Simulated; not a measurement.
**1T (CdI2-type) ZrS2**

These are r²SCAN+rVV10 (plane waves, PAW) values and carry that method's errors.

Cell: relaxed at this level.

```json
{
  "interlayer_binding_energy": "17.9 meV/Å²",
  "layer_repeat_distance": "5.860 Å",
  "gap_between_the_layers": "2.975 Å"
}
```

The computed numbers hold no vibrational or temperature effects.
